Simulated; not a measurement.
A reaction path, image by image

CH3NO2, singlet, from CH₃NO₂ ([NH][C]([OH])[OH]) to CH₃NO₂ ([NH2][C]([O])[OH]); PBE0-D4/def2-mTZVP. Settings:

```yaml
hamiltonian: {xc: pbe0, dispersion: d4}
neb:
  images: 5
  climbing: immediate
  max_iterations: 25
  initial_path: idpp
```

First end:

| atom | x (Å) | y (Å) | z (Å) |
| --- | --- | --- | --- |
| H1 | 1.3497 | -1.2123 | -0.2508 |
| O2 | 0.7510 | -0.9408 | 0.4555 |
| C3 | -0.0147 | 0.0382 | -0.0537 |
| O4 | -0.8874 | 0.4887 | 0.8551 |
| N5 | 0.1117 | 0.4428 | -1.2365 |
| H6 | -0.7626 | -0.0001 | 1.6766 |
| H7 | -0.5477 | 1.1835 | -1.4461 |

Second end:

H1  (1.120, -0.488, -1.369)
O2  (0.583, -1.038, 1.042)
C3  (0.062, -0.211, 0.336)
O4  (-0.944, 0.593, 0.748)
N5  (0.385, 0.047, -0.948)
H6  (-1.111, 0.347, 1.665)
H7  (-0.096, 0.751, -1.473)
(Å)

The ends were relaxed with PBE0-D4 in triple zeta, so they are not quite minima here (largest force components 0.13 and 0.22 eV/Å).

Energies along the converged band: It took 9 iterations. Path lengths are measured after rigid turns and shifts between images are taken out.
```
       image  path length (Å)  energy (eV)
           0             0.00        0.000
           1             0.32        0.171
           2             0.64        0.739
3 (climbing)             0.96        1.434
           4             1.33        0.358
           5             1.70       -0.648
           6             2.07       -0.876
```
Energies count from the first end.

The images between the ends:
Image 1:
```json
{"atom": "H1", "x (Å)": "1.2622", "y (Å)": "-1.0725", "z (Å)": "-0.3716"}
{"atom": "O2", "x (Å)": "0.7656", "y (Å)": "-0.9577", "z (Å)": "0.4621"}
{"atom": "C3", "x (Å)": "-0.0307", "y (Å)": "0.0241", "z (Å)": "0.0114"}
{"atom": "O4", "x (Å)": "-0.9130", "y (Å)": "0.4957", "z (Å)": "0.8978"}
{"atom": "N5", "x (Å)": "0.1617", "y (Å)": "0.3708", "z (Å)": "-1.1854"}
{"atom": "H6", "x (Å)": "-0.8307", "y (Å)": "0.0352", "z (Å)": "1.7456"}
{"atom": "H7", "x (Å)": "-0.4151", "y (Å)": "1.1045", "z (Å)": "-1.5599"}
```

Image 2:
```json
{"atom": "H1", "x (Å)": "1.1521", "y (Å)": "-0.9157", "z (Å)": "-0.4821"}
{"atom": "O2", "x (Å)": "0.7743", "y (Å)": "-0.9755", "z (Å)": "0.4831"}
{"atom": "C3", "x (Å)": "-0.0364", "y (Å)": "-0.0002", "z (Å)": "0.0797"}
{"atom": "O4", "x (Å)": "-0.9371", "y (Å)": "0.5145", "z (Å)": "0.9075"}
{"atom": "N5", "x (Å)": "0.2192", "y (Å)": "0.2906", "z (Å)": "-1.1315"}
{"atom": "H6", "x (Å)": "-0.8964", "y (Å)": "0.0870", "z (Å)": "1.7739"}
{"atom": "H7", "x (Å)": "-0.2757", "y (Å)": "0.9993", "z (Å)": "-1.6307"}
```

Image 3:
```json
{"atom": "H1", "x (Å)": "1.0807", "y (Å)": "-0.7658", "z (Å)": "-0.6600"}
{"atom": "O2", "x (Å)": "0.7390", "y (Å)": "-0.9828", "z (Å)": "0.5756"}
{"atom": "C3", "x (Å)": "-0.0272", "y (Å)": "-0.0415", "z (Å)": "0.1532"}
{"atom": "O4", "x (Å)": "-0.9536", "y (Å)": "0.5354", "z (Å)": "0.8970"}
{"atom": "N5", "x (Å)": "0.2732", "y (Å)": "0.2161", "z (Å)": "-1.0835"}
{"atom": "H6", "x (Å)": "-0.9312", "y (Å)": "0.1224", "z (Å)": "1.7714"}
{"atom": "H7", "x (Å)": "-0.1809", "y (Å)": "0.9163", "z (Å)": "-1.6536"}
```

Image 4:
```json
{"atom": "H1", "x (Å)": "1.0528", "y (Å)": "-0.6280", "z (Å)": "-0.9076"}
{"atom": "O2", "x (Å)": "0.6756", "y (Å)": "-0.9887", "z (Å)": "0.7284"}
{"atom": "C3", "x (Å)": "-0.0108", "y (Å)": "-0.0922", "z (Å)": "0.2300"}
{"atom": "O4", "x (Å)": "-0.9683", "y (Å)": "0.5580", "z (Å)": "0.8791"}
{"atom": "N5", "x (Å)": "0.3140", "y (Å)": "0.1533", "z (Å)": "-1.0322"}
{"atom": "H6", "x (Å)": "-0.9603", "y (Å)": "0.1556", "z (Å)": "1.7615"}
{"atom": "H7", "x (Å)": "-0.1030", "y (Å)": "0.8421", "z (Å)": "-1.6591"}
```

Image 5:
```json
{"atom": "H1", "x (Å)": "1.0801", "y (Å)": "-0.5325", "z (Å)": "-1.1801"}
{"atom": "O2", "x (Å)": "0.6241", "y (Å)": "-1.0110", "z (Å)": "0.8905"}
{"atom": "C3", "x (Å)": "0.0149", "y (Å)": "-0.1459", "z (Å)": "0.2931"}
{"atom": "O4", "x (Å)": "-0.9703", "y (Å)": "0.5739", "z (Å)": "0.8488"}
{"atom": "N5", "x (Å)": "0.3324", "y (Å)": "0.1136", "z (Å)": "-0.9832"}
{"atom": "H6", "x (Å)": "-1.0137", "y (Å)": "0.2140", "z (Å)": "1.7488"}
{"atom": "H7", "x (Å)": "-0.0675", "y (Å)": "0.7880", "z (Å)": "-1.6178"}
```

The band counts as converged below 0.05 eV/Å. Hardware: 2 CPU threads of an Arm Neoverse V1, shared host. Wall time about 90 s.
